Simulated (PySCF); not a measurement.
# BNH2O (SMILES BN=O), run twice

Wanted: energy and one-electron properties of BNH2O, HF-D4/4-31G (sfX2C, density fitting, Cartesian functions).

The results are computed with PySCF 2.14.0.

2 further runs of the same task are left out: 2 set aside as unsound or not needed.

### Step 1. Starting point

BNH2O: 5 atoms, total charge 0, spin state singlet. SMILES: `BN=O`. Geometry: relaxed at GFN2-xTB.

Bond lengths: B1–N2 1.295 Å, N2–O3 1.192 Å, B1–H4 1.165 Å, B1–H5 1.166 Å. Angles: B1–N2–O3 179.9°, N2–B1–H4 118.8°, N2–B1–H5 118.8°, H4–B1–H5 122.4°.

### Step 2. Try one

input.py reads:

```python
# BN=O
import numpy
from pyscf import gto, scf, lo

mol = gto.Mole()
mol.atom = '''
B       -0.303260       0.384710      -0.206480
N        0.435210      -0.552070       0.296940
O        1.113730      -1.415380       0.760240
H       -1.158940       0.091910      -0.941520
H       -0.086740       1.490830       0.090820
'''
mol.verbose = 3
mol.charge = 0
mol.basis = '4-31g'
mol.spin = 0
mol.cart = True
mol.max_memory = 1860
mol.symmetry = True
mol.build()

mf = scf.RHF(mol)
mf = mf.sfx2c1e()
mf = mf.density_fit()
mf.max_cycle = 12
mf.init_guess = '1e'
mf.disp = 'd4'
mf.kernel()

e_tot = mf.e_tot
print('E(%s) = %.9f' % ('HF', e_tot))
dip = mf.dip_moment()
pop, q = mf.mulliken_pop()
quad = mf.quad_moment()
occ = mf.mo_coeff[:, mf.mo_occ > 0]
iaos = lo.vec_lowdin(lo.iao.iao(mol, occ), mf.get_ovlp())
c = iaos.T @ mf.get_ovlp() @ occ
pop_iao, q_iao = scf.hf.mulliken_pop(lo.iao.reference_mol(mol), (c * mf.mo_occ[mf.mo_occ > 0]) @ c.T, numpy.eye(c.shape[0]), verbose=0)
print('IAO charges', numpy.round(q_iao, 4))
```

The run is started by

```bash
$ OMP_NUM_THREADS=1 python input.py
```

Standard output:

```text
WARN: Even tempered Gaussians are generated as DF auxbasis for  B N O H

SCF not converged.
SCF energy = -154.901161828807
E(HF) = -154.901161829
Dipole moment(X, Y, Z, Debye): -0.68691,  0.87170, -0.46786
 ** Mulliken pop  **
pop of  0  B 1s           1.99791
pop of  0  B 2s           0.43661
pop of  0  B 3s           0.40247
pop of  0  B 2px          0.43461
pop of  0  B 2py          0.55402
pop of  0  B 2pz          0.38279
pop of  0  B 3px          0.17259
pop of  0  B 3py          0.15908
pop of  0  B 3pz          0.20256
pop of  1  N 1s           1.99612
pop of  1  N 2s           0.78204
pop of  1  N 3s           0.74127
pop of  1  N 2px          0.78421
pop of  1  N 2py          0.68320
pop of  1  N 2pz          0.80505
pop of  1  N 3px          0.41615
pop of  1  N 3py          0.23408
pop of  1  N 3pz          0.53366
pop of  2  O 1s           1.99616
pop of  2  O 2s           0.88291
pop of  2  O 3s           1.13806
pop of  2  O 2px          0.91504
pop of  2  O 2py          0.73934
pop of  2  O 2pz          0.99502
pop of  2  O 3px          0.55866
pop of  2  O 3py          0.44662
pop of  2  O 3pz          0.62550
pop of  3  H 1s           0.52127
pop of  3  H 2s           0.47077
pop of  4  H 1s           0.52121
pop of  4  H 2s           0.47100
 ** Mulliken atomic charges  **
charge of    0B =      0.25734
charge of    1N =      0.02423
charge of    2O =     -0.29731
charge of    3H =      0.00796
charge of    4H =      0.00779
Traceless quadrupole moment (Debye*A):

IAO charges [-0.0836  0.1724 -0.1757  0.0435  0.0434]
```

It took 0.72 s on 1 thread of Intel Xeon at 2.80GHz (Skylake/Cascade Lake), shared host; peak memory 0.12 GiB.

### Step 3. What went wrong

No converged result was reached.

The telling line is `SCF not converged.`. The cause is that the starting guess is poor and few iterations are allowed. The sound input differs in these keys, not all of which need be the cause: starting guess minao in place of 1e; iteration cap at its default in place of 12.

### Step 4. Try two

input.py reads:

```python
import numpy
from pyscf import gto, scf, lo

mol = gto.Mole()
mol.atom = '''
B   -0.303260   0.384710  -0.206480
N    0.435210  -0.552070   0.296940
O    1.113730  -1.415380   0.760240
H   -1.158940   0.091910  -0.941520
H   -0.086740   1.490830   0.090820
'''
mol.basis = '4-31g'
mol.verbose = 3
mol.symmetry = True
mol.charge = 0
mol.max_memory = 1860
mol.cart = True
mol.build()

myscf = mol.RHF()
myscf = myscf.x2c()
myscf = myscf.density_fit()
myscf.disp = 'd4'
myscf.kernel()

energy = myscf.e_tot
print('E(%s) = %.9f' % ('HF', energy))
dip = myscf.dip_moment()
pop, q = myscf.mulliken_pop()
quad = myscf.quad_moment()
occ = myscf.mo_coeff[:, myscf.mo_occ > 0]
iaos = lo.vec_lowdin(lo.iao.iao(mol, occ), myscf.get_ovlp())
c = iaos.T @ myscf.get_ovlp() @ occ
pop_iao, q_iao = scf.hf.mulliken_pop(lo.iao.reference_mol(mol), (c * myscf.mo_occ[myscf.mo_occ > 0]) @ c.T, numpy.eye(c.shape[0]), verbose=0)
print('IAO charges', numpy.round(q_iao, 4))
```

The run is started by

```bash
$ OMP_NUM_THREADS=1 python input.py
```

Standard output:

```text
WARN: Even tempered Gaussians are generated as DF auxbasis for  O H N B

converged SCF energy = -154.903430284754
E(HF) = -154.903430285
Dipole moment(X, Y, Z, Debye): -0.80976,  1.02748, -0.55139
 ** Mulliken pop  **
pop of  0  B 1s           1.99796
pop of  0  B 2s           0.44222
pop of  0  B 3s           0.40138
pop of  0  B 2px          0.42475
pop of  0  B 2py          0.55920
pop of  0  B 2pz          0.36662
pop of  0  B 3px          0.15300
pop of  0  B 3py          0.15346
pop of  0  B 3pz          0.17669
pop of  1  N 1s           1.99607
pop of  1  N 2s           0.77483
pop of  1  N 3s           0.74790
pop of  1  N 2px          0.78954
pop of  1  N 2py          0.67085
pop of  1  N 2pz          0.81848
pop of  1  N 3px          0.42426
pop of  1  N 3py          0.23347
pop of  1  N 3pz          0.54585
pop of  2  O 1s           1.99617
pop of  2  O 2s           0.88450
pop of  2  O 3s           1.13738
pop of  2  O 2px          0.92258
pop of  2  O 2py          0.73428
pop of  2  O 2pz          1.00697
pop of  2  O 3px          0.55712
pop of  2  O 3py          0.44820
pop of  2  O 3pz          0.62232
pop of  3  H 1s           0.52616
pop of  3  H 2s           0.48075
pop of  4  H 1s           0.52609
pop of  4  H 2s           0.48096
 ** Mulliken atomic charges  **
charge of    0B =      0.32474
charge of    1N =     -0.00126
charge of    2O =     -0.30951
charge of    3H =     -0.00691
charge of    4H =     -0.00705
Traceless quadrupole moment (Debye*A):

IAO charges [-0.0272  0.148  -0.185   0.0322  0.0321]
```

It took 0.83 s on 1 thread of Intel Xeon at 2.80GHz (Skylake/Cascade Lake), shared host; peak memory 0.12 GiB.

Atomic charges (e):

```csv
atom,Mulliken,IAO
B1,+0.325,-0.027
N2,-0.001,+0.148
O3,-0.309,-0.185
H4,-0.007,+0.032
H5,-0.007,+0.032
```

### Step 5. What came out

At HF-D4/4-31G (sfX2C, density fitting, Cartesian functions):

| quantity | value |
| --- | --- |
| total energy | -154.90343 Eh |
| dipole moment | 1.42 D |
| HOMO energy | -11.10 eV |
| LUMO energy | 1.58 eV |
| HOMO–LUMO gap | 12.68 eV |
| dispersion energy | -19.74 kJ/mol |

Mulliken charges run from -0.31 on O3 to +0.32 on B1.
